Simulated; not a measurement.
Spin states of hydrogen peroxide, started from a rough parent molecule geometry. Each multiplicity (1, 3) was relaxed separately from this start (or a copy with other small noise):

```xyz
4

O     -0.6364    -0.0033     0.3612
O      0.6425     0.0022    -0.3278
H     -1.2491    -0.0173    -0.4398
H      1.2430     0.0184     0.4064
```

Charge 0. Energies are electronic, without zero-point terms. Runs at multiplicity 5 are not shown (unconverged, doubtful or too high), so this orders the listed states alone. The multiplicity alone is fixed; the spatial state is the one that the search reached.

Task: Give the order of the spin states from r2SCAN/def2-TZVP (unrestricted).

Result: Singlet < triplet. The singlet lies lowest; the triplet follows 39.1 kcal/mol above it. On relaxation the triplet loses its O–O bond and ends as two OH radicals in O···O contact, the local minimum reached from this start.

| state | ΔE (kcal/mol) | <S²> | point group | bonding | Hessian |
|---|---|---|---|---|---|
| singlet | 0.0 | 0.00 | C2 | same bonds | minimum |
| triplet | 39.1 | 2.01 | C2h | O–O broken (OH···OH) | minimum |

- singlet: Bonds (Å): O1–O2 1.455, O1–H3 0.968, O2–H4 0.968; angles (°): O2–O1–H3 99.9, O1–O2–H4 99.9.
- triplet: Distances (Å): O1···O2 1.924, O1–H3 0.973, O2–H4 0.973; angles (°): O2–O1–H3 86.4, O1–O2–H4 86.4.
